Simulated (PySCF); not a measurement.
Molecule: N-Ethylacetamide (CCNC(C)=O, C4H9NO).

Atoms are numbered as in `[CH3:1][CH2:2][NH:3][C:4]([CH3:5])=[O:6]`. Hydrogens are named by the atom that carries them.

Spin–spin couplings on one PBE0-D3(BJ)/def2-SVP geometry, PySCF, gas phase, non-relativistic, equivalent pairs averaged (spin–dipole term only in couplings to heteroatoms); isotopes ¹³C, ¹H, ¹⁵N; functional B3LYP.

Question: How do the couplings (Hz) change with the basis set? Times are CPU seconds on shared hosts with different chips, so compare them loosely. Far from the basis limit: 6-31G*, pcJ-0, 6-31G-J, def2-TZVP, cc-pVTZ.

Answer: 
| basis set | functions | ¹J(C2,H(C2)) | ¹J(C5,H(C5)) | ¹J(C1,H(C1)) | ¹J(N3,H(N3)) | ¹J(C4,C5) | ¹J(C1,C2) | ¹J(N3,C4) | core-s |
| --- | --- | --- | --- | --- | --- | --- | --- | --- | --- |
| 6-31G* | 102 | 153.9 | 144.3 | 141.4 | -86.1 | 65.2 | 50.4 | -20.4 | 13 |
| pcJ-0 | 105 | 122.5 | 115.4 | 113.5 | -79.1 | 43.2 | 28.9 | -7.6 | 13 |
| 6-31G-J | 108 | 147.2 | 138.3 | 136.8 | -97.2 | 54.5 | 38.3 | -14.7 | 14 |
| def2-TZVP | 240 | 134.6 | 126.8 | 125.5 | -87.8 | 54.7 | 36.6 | -14.8 | 46 |
| pcJ-1 | 252 | 142.4 | 134.2 | 132.9 | -93.5 | 55.6 | 38.5 | -15.5 | 63 |
| cc-pVTZ | 306 | 125.5 | 118.5 | 118.2 | -82.0 | 47.7 | 27.3 | -16.4 | 66 |

The Fermi-contact term samples the wavefunction at the nucleus, which is why sets with added tight s functions (names with J) are made for couplings.
